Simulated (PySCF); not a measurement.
**C5H11N: NMR shifts and electronic excitations**

What NMR shifts and electronic excitations should C5H11N (`CC1(N)CCC1`) show?

Programs: PySCF 2.14.0, with density-fitted response routines of our own. Each step states its level of theory. These are calculated values for one molecule in the gas phase, unless marked as measured. Atoms count from 0, in the outputs and in this text.

### 1 The starting structure

17 atoms, charge 0, multiplicity 1; geometry from: GFN2-xTB, normal-mode sample at 1000 K. It lies 4.20 eV above the xTB minimum.

Bonds of the start (Å): C0–C1 1.51, C1–N2 1.45, C1–C3 1.67, C3–C4 1.52, C4–C5 1.65, C5–C1 1.48, C0–H6 1.20, C0–H7 1.04, C0–H8 1.11, N2–H10 1.30, C3–H11 1.13, C3–H12 1.01, C4–H13 1.08, C4–H14 1.13, C5–H15 1.11, C5–H16 1.13.

Some bonds of this displaced geometry are stretched far past the usual lengths or broken, so the values below are those of the distortion, not of the molecule at rest.

### 2 Chemical shifts: PBE0/pcSseg-1

The job: settings as JSON, then the geometry in Å.

```
{"job": {"kind": "nmr", "xc": "PBE0", "basis": "pcSseg-1"}, "charge": 0, "multiplicity": 1}
C     -1.075984    -1.218010    -0.354280
C     -0.487664     0.146462    -0.113315
N     -1.604497     1.069029     0.013262
C      0.595359     0.034651     1.150490
C      1.742876     0.089346     0.150787
C      0.638511     0.324069    -1.058045
H     -1.405391    -1.443414    -1.486417
H     -1.861077    -1.280174     0.319029
H     -0.256078    -1.945727    -0.187126
H     -1.532915     1.324684     1.454091
H     -0.933248     2.056745    -0.496726
H      0.889371     0.950907     1.746128
H      0.428900    -0.756735     1.753813
H      2.397928    -0.743039    -0.052974
H      2.335808     1.052385     0.226323
H      0.759306     1.409142    -1.249272
H      0.768588    -0.301759    -1.992423
```

Level: GIAO PBE0/pcSseg-1 NMR shielding, non-relativistic, gas phase.

Run with:

```bash
> OMP_NUM_THREADS=1 python probes_run.py task.json out
```

One launch serves the whole session: the jobs run in the order shown.

Output:

```text
coarse grid: 13312 points
cycle   1  E = -251.2808382706  dE =  3.525e-01  |g| = 4.345e-01  |ddm| = 3.499e+00
cycle   2  E = -251.2451206956  dE =  3.572e-02  |g| = 5.816e-01  |ddm| = 9.870e-01
cycle   3  E = -251.3333930943  dE = -8.827e-02  |g| = 1.152e-01  |ddm| = 5.986e-01
cycle   4  E = -251.3358319252  dE = -2.439e-03  |g| = 5.033e-02  |ddm| = 1.224e-01
cycle   5  E = -251.3364206596  dE = -5.887e-04  |g| = 7.866e-03  |ddm| = 4.985e-02
cycle   6  E = -251.3364323900  dE = -1.173e-05  |g| = 3.306e-03  |ddm| = 1.074e-02
cycle   7  E = -251.3364348789  dE = -2.489e-06  |g| = 4.428e-04  |ddm| = 2.935e-03
final grid: 126128 points
cycle   8  E = -251.3739269174  dE = -4.395e-05  |g| = 7.463e-03  |ddm| = 3.769e-02
cycle   9  E = -251.3739143664  dE =  1.255e-05  |g| = 1.022e-02  |ddm| = 1.639e-02
cycle  10  E = -251.3739412600  dE = -2.689e-05  |g| = 1.561e-03  |ddm| = 9.860e-03
cycle  11  E = -251.3739418047  dE = -5.447e-07  |g| = 3.977e-04  |ddm| = 1.522e-03
cycle  12  E = -251.3739418397  dE = -3.496e-08  |g| = 8.793e-05  |ddm| = 4.236e-04
cycle  13  E = -251.3739418413  dE = -1.633e-09  |g| = 3.105e-05  |ddm| = 1.102e-04
cycle  14  E = -251.3739418415  dE = -2.070e-10  |g| = 7.009e-06  |ddm| = 2.923e-05
converged SCF energy = -251.3739418415

GIAO shielding tensors (ppm)
atom      isotropic    diamagn.    paramagn.     s11        s22        s33       span
  0 C      148.354     247.881     -99.527    121.973    149.569    173.521     51.547
  1 C      120.193     244.827    -124.634    101.822    110.436    148.322     46.500
  2 N      -31.033     313.870    -344.902   -125.361      1.162     31.101    156.462
  3 C      127.563     249.571    -122.008     54.615    137.761    190.313    135.699
  4 C      167.441     250.616     -83.174    151.494    174.961    175.869     24.375
  5 C      129.946     249.049    -119.102     92.907    129.789    167.143     74.235
  6 H       28.004      27.330       0.674     25.363     25.862     32.786      7.423
  7 H       30.506      31.629      -1.123     26.980     29.216     35.321      8.341
  8 H       29.448      30.706      -1.257     25.870     29.291     33.185      7.315
  9 H       21.575      22.162      -0.588     17.827     20.548     26.349      8.521
 10 H       22.473      24.920      -2.448     19.219     20.926     27.272      8.053
 11 H       27.556      30.747      -3.191     22.811     27.610     32.247      9.436
 12 H       30.276      34.130      -3.854     27.026     29.276     34.525      7.499
 13 H       29.904      30.625      -0.721     26.554     28.058     35.101      8.547
 14 H       28.190      30.192      -2.001     24.709     26.277     33.584      8.875
 15 H       28.870      31.878      -3.008     26.461     28.714     31.436      4.975
 16 H       27.959      30.005      -2.046     25.506     26.177     32.194      6.688
```

It took 51 s on 1 thread, shared host.

The references, computed at this level on geometries of the same kind, shield at (ppm): ¹H TMS 31.72, ¹³C TMS 186.9, ¹⁵N NH3 267.7. Their shielding less the atom's gives the shift. The references are single molecules in the gas phase, so shifts against H2O, NH3 or PH3 are not on the usual liquid scales. Each atom is listed at this fixed geometry, with no averaging over motion; a spectrum would average atoms that exchange fast.

| atoms | σ (ppm) | δ (ppm) |
| --- | --- | --- |
| C1 | 120.2 | 66.7 |
| C3 | 127.6 | 59.4 |
| C5 | 129.9 | 57.0 |
| C0 | 148.4 | 38.6 |
| C4 | 167.4 | 19.5 |
| H9 | 21.57 | 10.14 |
| H10 | 22.47 | 9.24 |
| H11 | 27.56 | 4.16 |
| H16 | 27.96 | 3.76 |
| H6 | 28.00 | 3.71 |
| H14 | 28.19 | 3.53 |
| H15 | 28.87 | 2.85 |
| H8 | 29.45 | 2.27 |
| H13 | 29.90 | 1.81 |
| H12 | 30.28 | 1.44 |
| H7 | 30.51 | 1.21 |
| N2 | -31.0 | 298.8 |

The run also stored atomic charges by several schemes (e):

| atoms | Mulliken | IAO | Hirshfeld | ESP fit |
| --- | --- | --- | --- | --- |
| C0 | -0.14 | -0.39 | -0.13 | -0.74 |
| C1 | -0.31 | 0.14 | 0.04 | 0.97 |
| N2 | -0.47 | -0.39 | -0.18 | -0.72 |
| C3 | -0.10 | -0.31 | -0.09 | -0.41 |
| C4 | -0.26 | -0.25 | -0.07 | -0.02 |
| C5 | -0.12 | -0.26 | -0.07 | -0.49 |

Mayer bond orders: C0–C1 0.96, C1–N2 0.99, C1–C3 0.98, C3–C4 1.01, C4–C5 1.02, C5–C1 0.96.

Ring of atoms C1, C3, C4, C5: NICS(0) -0.1, NICS(1) 0.5, NICS(1)zz 4.5 ppm.

### 3 Ultraviolet spectrum: wB97X-D/def2-SVPD

Settings changed since step 2:

```diff
@@ -1,2 +1,2 @@
-{"job": {"kind": "nmr", "xc": "PBE0", "basis": "pcSseg-1"}, "charge": 0, "multiplicity": 1}
+{"job": {"kind": "uv", "xc": "wB97X-D", "basis": "def2-SVPD", "nstates": 5, "ntriplets": 2}, "charge": 0, "multiplicity": 1}
 C     -1.075984    -1.218010    -0.354280
```

With the program's defaults for keys left out, this is: TDDFT wB97X-D/def2-SVPD, vertical, gas phase, core orbitals frozen in the response.

Output:

```text
coarse grid: 13312 points
cycle   1  E = -251.3855796723  dE =  4.667e-01  |g| = 3.297e-01  |ddm| = 6.551e+00
cycle   2  E = -251.4002922600  dE = -1.471e-02  |g| = 2.861e-01  |ddm| = 1.544e+00
cycle   3  E = -251.4190790349  dE = -1.879e-02  |g| = 6.701e-02  |ddm| = 7.455e-01
cycle   4  E = -251.4200127763  dE = -9.337e-04  |g| = 3.052e-02  |ddm| = 1.749e-01
cycle   5  E = -251.4202397471  dE = -2.270e-04  |g| = 4.305e-03  |ddm| = 6.835e-02
cycle   6  E = -251.4202466232  dE = -6.876e-06  |g| = 1.082e-03  |ddm| = 1.882e-02
final grid: 126128 points
cycle   7  E = -251.4606732373  dE = -9.749e-05  |g| = 3.596e-03  |ddm| = 2.054e-01
cycle   8  E = -251.4606759858  dE = -2.748e-06  |g| = 2.623e-03  |ddm| = 2.888e-02
cycle   9  E = -251.4606776559  dE = -1.670e-06  |g| = 5.016e-04  |ddm| = 7.314e-03
cycle  10  E = -251.4606777446  dE = -8.873e-08  |g| = 2.570e-04  |ddm| = 3.865e-03
cycle  11  E = -251.4606777617  dE = -1.711e-08  |g| = 8.730e-05  |ddm| = 6.705e-04
cycle  12  E = -251.4606777645  dE = -2.728e-09  |g| = 2.511e-05  |ddm| = 4.917e-04
cycle  13  E = -251.4606777650  dE = -4.971e-10  |g| = 9.754e-06  |ddm| = 2.568e-04
converged SCF energy = -251.4606777650

Static polarisability (au): isotropic 74.527, principal 69.568 75.081 78.933

Singlet excitations
state   eV       nm        f      main configurations
  1   4.7640    260.3   0.02465   H->L 0.94
  2   6.1139    202.8   0.00739   H->L+1 0.72, H->L+2 0.17
  3   6.4898    191.0   0.03008   H-1->L 0.83
  4   7.0120    176.8   0.00127   H-2->L 0.87
  5   7.2962    169.9   0.01571   H->L+2 0.61, H->L+1 0.17

Triplet excitations (Tamm-Dancoff, eV): 3.7354 5.4816
```

It took 72 s on 1 thread, shared host.

The orbitals next to the gap, with their largest atomic shares:

| orbital | eV | atoms |
| --- | --- | --- |
| HOMO−3 | -11.13 | C5 18 %, C4 15 %, N2 14 % |
| HOMO−2 | -10.42 | C4 22 %, C5 18 %, C3 14 % |
| HOMO−1 | -10.23 | C1 18 %, C5 15 %, N2 14 % |
| HOMO | -8.71 | N2 39 %, C3 14 %, C1 13 % |
| LUMO | 0.95 | H9 37 %, N2 31 %, C3 7 % |
| LUMO+1 | 2.10 | H10 16 %, N2 14 %, C5 11 % |
| LUMO+2 | 2.74 | H10 16 %, C4 12 %, N2 11 % |

With each of the 5 states as a Gaussian band of 0.4 eV half-width at 1/e, the curve within the window shown has maxima at 260 nm (ε 1,000), 192 nm (ε 1,400), 171 nm (ε 700) L/(mol cm). Beyond the last state computed it falls off for lack of states. The curve at chosen wavelengths:

| nm | ε (L/mol/cm) |
| --- | --- |
| 163 | 369 |
| 168 | 647 |
| 174 | 673 |
| 179 | 701 |
| 184 | 994 |
| 190 | 1345 |
| 195 | 1296 |
| 201 | 917 |
| 206 | 574 |
| 211 | 317 |
| 217 | 137 |
| 222 | 73 |
| 227 | 71 |
| 233 | 154 |
| 238 | 298 |
| 243 | 498 |
| 249 | 756 |
| 254 | 921 |
| 259 | 996 |
| 265 | 950 |
| 270 | 823 |
| 276 | 621 |
| 281 | 454 |
| 286 | 311 |
| 292 | 183 |
| 297 | 111 |

Ground-state properties from the same run:

| property | computed |
| --- | --- |
| dipole moment (D) | 1.94 |
| polarisability (Å³) | 11.04 |
| HOMO–LUMO gap (eV) | 9.66 |
| −ε(HOMO) (eV) | 8.71 |

### 4 What came out

| quantity | value |
| --- | --- |
| ¹³C shifts against TMS (PBE0/pcSseg-1) | 66.7, 59.4, 57.0, 38.6, 19.5 ppm |
| ¹H shifts against TMS (PBE0/pcSseg-1) | 10.14, 9.24, 4.16, 3.76, 3.71, 3.53, 2.85, 2.27, 1.81, 1.44, 1.21 ppm |
| ¹⁵N shifts against NH3 (PBE0/pcSseg-1) | 298.8 ppm |
| lowest singlet (wB97X-D/def2-SVPD) | 4.76 eV (260 nm), f = 0.025 |
| brightest single state of those computed | state 3, 6.49 eV, f = 0.030 |
| lowest triplet | 3.74 eV |

In words: Shifts at one fixed geometry are not the observed spectrum, which averages over the motion. At PBE0/pcSseg-1: The largest span, 156 ppm, is at N2, where the paramagnetic term is -345 ppm. The lowest singlet, at 4.76 eV, is HOMO→LUMO 0.94 and is weak; of the 5 states computed, the strongest absorption comes from state 3 at 6.49 eV. The lowest triplet lies 1.03 eV below the lowest singlet (triplets in Tamm-Dancoff, singlets in full TDDFT).
